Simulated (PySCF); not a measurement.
# [SiPH4]− (SMILES [SiH2-]P): CISD/STO-3G

What is the vertical ionisation energy of [SiPH4]− at CISD/STO-3G? 

Program for the calculation: PySCF 2.14.0.

5 further runs of the same task are left out: 5 set aside as unsound or not needed.

## 1. The structure to begin with

The species is [SiPH4]− (6 atoms), meant as a singlet with charge -1. As SMILES, `[SiH2-]P`. Geometry: relaxed at GFN2-xTB. This is one conformer, not always the lowest.

Bond lengths: Si1–P2 2.225 Å, Si1–H3 1.503 Å, Si1–H4 1.503 Å, P2–H5 1.375 Å, P2–H6 1.375 Å. Angles: Si1–P2–H5 94.0°, Si1–P2–H6 94.1°, P2–Si1–H3 96.4°, P2–Si1–H4 96.5°, H5–P2–H6 91.3°, H3–Si1–H4 96.7°.

## 2. A single-point energy at CISD/STO-3G

The input, run.py:

```python
from pyscf import gto, ci

mol = gto.Mole()
mol.atom = '''
Si       0.357650      -1.019850      -0.132620
P       -0.355230       1.071380       0.132600
H       -0.387090      -1.600590       1.036860
H       -0.642080      -1.408110      -1.185860
H        0.407400       1.565440      -0.899820
H        0.619350       1.391730       1.048840
'''
mol.max_memory = 1860
mol.spin = 0
mol.basis = 'sto-3g'
mol.verbose = 3
mol.charge = -1
mol.build()

calc0 = mol.RHF()
calc0.conv_tol = 1e-10
calc0.kernel()
if not calc0.converged:
    calc0 = calc0.newton().run(calc0.mo_coeff, calc0.mo_occ)

cisd = ci.CISD(calc0, frozen=10)
cisd.kernel()
e_tot = cisd.e_tot
print('Final energy', e_tot)
```

Run with:

```
$ OMP_NUM_THREADS=1 python run.py
```

What it wrote:

```text
converged SCF energy = -624.63431820883
E(RCISD) = -624.7226510117827  E_corr = -0.08833280295294835
Final energy -624.7226510117827
```

Run time: 0.78 s. Hardware: 1 thread of Arm Neoverse V1, shared host; peak memory 0.12 GiB.

## 3. Doublet neutral SiPH4 at the same level

The input, job.py:

```python
from pyscf import gto, ci

mol = gto.M(
    atom=[
    ('Si', (0.357650, -1.019850, -0.132620)),
    ('P', (-0.355230, 1.071380, 0.132600)),
    ('H', (-0.387090, -1.600590, 1.036860)),
    ('H', (-0.642080, -1.408110, -1.185860)),
    ('H', (0.407400, 1.565440, -0.899820)),
    ('H', (0.619350, 1.391730, 1.048840)),
],
    spin=1,
    basis='sto-3g',
    max_memory=1860,
    verbose=3,
)

calc0 = mol.UHF()
calc0.conv_tol = 1e-10
calc0.kernel()
if not calc0.converged:
    calc0 = calc0.newton().run(calc0.mo_coeff, calc0.mo_occ)

cisd = ci.CISD(calc0, frozen=10)
cisd.kernel()
e_tot = cisd.e_tot
print('Final energy', e_tot)
```

Run with:

```
$ OMP_NUM_THREADS=1 python job.py
```

What it wrote:

```text
converged SCF energy = -624.774335931071  <S^2> = 0.75362375  2S+1 = 2.0036205
E(UCISD) = -624.8697797405817  E_corr = -0.09544380951064299
Final energy -624.8697797405817
```

Run time: 0.82 s. Hardware: 1 thread of Arm Neoverse V1, shared host; peak memory 0.12 GiB.

## 4. Results

At CISD/STO-3G, 10 core orbitals frozen:

| quantity | value |
| --- | --- |
| singlet [SiPH4]−: total energy | -624.72265 Eh |
| singlet [SiPH4]−: HOMO energy (Hartree–Fock orbitals) | 3.09 eV |
| singlet [SiPH4]−: LUMO energy (Hartree–Fock orbitals) | 19.56 eV |
| singlet [SiPH4]−: HOMO–LUMO gap (to an unbound level, set by the basis) | 16.47 eV |
| singlet [SiPH4]−: correlation energy (10 core orbitals frozen) | -88.3 mEh |
| doublet neutral SiPH4: total energy | -624.86978 Eh |
| doublet neutral SiPH4: dipole moment (Hartree–Fock density) | 1.90 D |
| doublet neutral SiPH4: HOMO energy (Hartree–Fock orbitals) (highest over α and β) | -6.45 eV |
| doublet neutral SiPH4: LUMO energy (Hartree–Fock orbitals) (lowest over α and β) | 4.57 eV |
| doublet neutral SiPH4: correlation energy (10 core orbitals frozen) | -95.4 mEh |
| doublet neutral SiPH4: ⟨S²⟩ of the reference determinant | 0.754 |
| vertical detachment energy (to the doublet neutral) | -4.004 eV |

What this shows: The species is unbound against losing an electron at this level, by 4.00 eV (−386 kJ/mol); missing correlation or diffuse functions can give that sign where the real anion is bound. In a minimal basis such a difference can be off by several eV, whatever the method. Mulliken charges (singlet [SiPH4]−) of the mean-field density run from -0.32 on H3 to +0.02 on Si1; they depend strongly on the basis. The HOMO (singlet [SiPH4]−) lies at positive energy, 3.09 eV: the electron is unbound at this level or held by a compact basis; values depend on the basis.
